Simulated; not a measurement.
Lattice constants (Å) in related cells

A. Si (diamond, Fd-3m)
B. Al (fcc, Fm-3m)

Computed with an electronic-structure code (plane waves, PAW), its PAW set soft_1. Each column's cells are at rest at that level. No structure search was made; lower ones may exist. Distinct lengths of the conventional cell; for sheets those of the run's cell.

| system | PBE | r2SCAN (own geometry) |
|---|---|---|
| A | 5.470 | 5.444 |
| B | 4.041 | 3.993 |

With PBE the first length of A exceeds that of B by 1.429 Å. With r2SCAN (own geometry) the first length of A exceeds that of B by 1.451 Å.

The program is a code for electronic structure.
